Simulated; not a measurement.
Reaction: CHO (SMILES O=[CH], doublet) → CHO+ (parent SMILES [CH]=O, singlet) + e-
Each species at its own B3LYP-D3(BJ)/def2-TZVP minimum.

Wanted: adiabatic ionisation energy (0 K, harmonic B3LYP-D3(BJ) zero-point energies), in eV. UHF or UKS for unpaired electrons; spin-orbit terms are left out. CBS(X,Y): correlation extrapolated as X^-3, Hartree-Fock from the larger set (Q,5: extrapolated as (X+1)exp(-9√X)). A bracket is a step between two methods taken in the basis named. The functionals are non-relativistic, so their misses hold any scalar relativity. 'core' is core correlation in cc-pwCVTZ, 'X2C' scalar relativity in cc-pVTZ-DK, both at CCSD(T).

Measured: 8.12 eV (CCCBDB table in ASE).

**Question.** How far off this value is PBE/def2-TZVPD, in which direction, and which of these levels come nearer: r2SCAN/def2-TZVPD, B3LYP/def2-TZVPD, CCSD(T)/CBS(cc-pVQZ,cc-pV5Z) + core + X2C?

**Answer.** PBE gives 8.40 eV, 0.28 eV above it. Errors of the others: r2SCAN/def2-TZVPD 0.33; B3LYP/def2-TZVPD 0.36; CCSD(T)/CBS(cc-pVQZ,cc-pV5Z) + core + X2C 0.04; CCSD(T)/CBS(cc-pVQZ,cc-pV5Z) + [CCSDT(Q) - CCSD(T)]/cc-pVTZ + [CCSDTQ - CCSDT(Q)]/cc-pVDZ + core + X2C 0.05 eV. Nearer than PBE: CCSD(T)/CBS(cc-pVQZ,cc-pV5Z) + core + X2C, CCSD(T)/CBS(cc-pVQZ,cc-pV5Z) + [CCSDT(Q) - CCSD(T)]/cc-pVTZ + [CCSDTQ - CCSDT(Q)]/cc-pVDZ + core + X2C.
